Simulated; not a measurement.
Debugging the interaction energy of a dimer with the counterpoise correction of CH4N2, SMILES N=CN (the DFT code, driven from Python).

The cells in order, each with its output:

In [1]:
```python
import dft as az
```

In [2]:
```python
FIRST = [
    ("N", (-0.8862, -0.858, -0.5529)),
    ("C", (-0.218, 0.185, -0.2154)),
    ("N", (0.94, 0.0446, 0.3957)),
    ("H", (-1.7111, -0.4672, -1.0343)),
    ("H", (-0.5065, 1.2281, -0.4161)),
    ("H", (1.2303, 0.7704, 1.0804)),
    ("H", (1.1518, -0.9031, 0.7424)),
]
SECOND = [
    ("N", (2.8364, -2.3296, 1.6601)),
    ("C", (3.0695, -1.9694, 2.8701)),
    ("N", (2.4314, -0.9334, 3.3736)),
    ("H", (3.428, -3.1669, 1.5423)),
    ("H", (3.7526, -2.4719, 3.5719)),
    ("H", (2.9165, -0.3494, 4.0832)),
    ("H", (1.9191, -0.3497, 2.6954)),
]
```

In [3]:
```python
def energy(atoms, ghosts=()):
    molecule = az.Crystal.molecule()
    for symbol, xyz in atoms:
        molecule = molecule.atom(symbol, xyz)
    calc = (
        molecule.calculation()
        .basis(gaussian="def2-SVP")
        .functional("r2scan")
    )
    deck = calc.input()
    if ghosts:
        deck = deck.set(az.key.basis.gaussian.ghost_atoms, [{"symbol": s, "position_ang": list(xyz)} for s, xyz in ghosts])
    return az.Session.from_dict(deck).execute().report["free_energy_ev"]

# monomers in their own basis and in the basis of the dimer
both = energy(FIRST + SECOND)
alone = energy(FIRST) + energy(SECOND)
ghosted = energy(FIRST, SECOND) + energy(SECOND, FIRST)
print(f"dimer {both:.6f} eV")
print(f"interaction, uncorrected   {96.485332 * (both - alone):8.3f} kJ/mol")
print(f"interaction, counterpoise  {96.485332 * (both - ghosted):8.3f} kJ/mol")
print(f"basis-set superposition    {96.485332 * (alone - ghosted):8.3f} kJ/mol")
```
```text
Traceback (most recent call last):
  File "<cell 3>", line 16, in <module>
    both = energy(FIRST + SECOND)
  File "<cell 3>", line 13, in energy
    return az.Session.from_dict(deck).execute().report["free_energy_ev"]
           ^^^^^^^^^^^^^^^^^^^^^^^^^^^^^^^^^^
AttributeError: 'dft.Session' object has no attribute 'execute'
```

Find the fault and give the corrected session.

The fault: a session has to be planned before it's executed. Mended:

```diff
--- before
+++ after
@@
         deck = deck.set(az.key.basis.gaussian.ghost_atoms, [{"symbol": s, "position_ang": list(xyz)} for s, xyz in ghosts])
-    return az.Session.from_dict(deck).execute().report["free_energy_ev"]
+    return az.Session.from_dict(deck).plan().execute().report["free_energy_ev"]
```

Notebook, run cell by cell (the value of a cell's last expression is shown):

(earlier cells as before)

In [3]:
```python
def energy(atoms, ghosts=()):
    molecule = az.Crystal.molecule()
    for symbol, xyz in atoms:
        molecule = molecule.atom(symbol, xyz)
    calc = (
        molecule.calculation()
        .basis(gaussian="def2-SVP")
        .functional("r2scan")
    )
    deck = calc.input()
    if ghosts:
        deck = deck.set(az.key.basis.gaussian.ghost_atoms, [{"symbol": s, "position_ang": list(xyz)} for s, xyz in ghosts])
    return az.Session.from_dict(deck).plan().execute().report["free_energy_ev"]

# monomers in their own basis and in the basis of the dimer
both = energy(FIRST + SECOND)
alone = energy(FIRST) + energy(SECOND)
ghosted = energy(FIRST, SECOND) + energy(SECOND, FIRST)
print(f"dimer {both:.6f} eV")
print(f"interaction, uncorrected   {96.485332 * (both - alone):8.3f} kJ/mol")
print(f"interaction, counterpoise  {96.485332 * (both - ghosted):8.3f} kJ/mol")
print(f"basis-set superposition    {96.485332 * (alone - ghosted):8.3f} kJ/mol")
```
```text
dimer -8152.621698 eV
interaction, uncorrected     -9.144 kJ/mol
interaction, counterpoise    -1.939 kJ/mol
basis-set superposition       7.205 kJ/mol
```

Total energies depend on the basis set; only differences at equal settings carry meaning. The dimer is a generated trial pose of unrelaxed monomers, not a minimum, so the figure is no binding energy, and the basis set is small. Wall time of the script: 19 s on 1 thread of Arm Neoverse V1, with other jobs on the host, peak memory 0.23 GiB.
